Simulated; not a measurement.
Input file:

```yaml
crystal:
  periodic: [false, false, false]
  atoms:
    - {symbol: Al, position_ang: [0.000000, 0.000000, 0.352569]}
    - {symbol: Al, position_ang: [0.000000, 0.000000, -2.324369]}
    - {symbol: H, position_ang: [0.000000, 0.000000, 1.971799]}
basis:
  gaussian: {orbitals: "6-31G*"}
total_charge: 1
correlation: {active_space: {window: {electrons: 2, orbitals: 2}, states: [{multiplicity: 1, weights: [1, 1]}], root: 2}}
scf: {lower_state_search: full}
```

```sh
$ dft run in.yaml --threads 1 --pin off --events-out ev --progress --plain --max-ram 2393MiB
```

Q: One thing in this input was set wrong on purpose, beside settings that are merely unusual. What is the gravest fault, and what does the program do?

A: Root beyond the states. How the run ends: refused.
```
Error: the active space averages no state 2, counted from zero
```

Run time: the calculation behind this (3 atoms in its input) lasted 0.03 s of wall time on one thread of AMD EPYC. The host was shared, and the program was a development build.
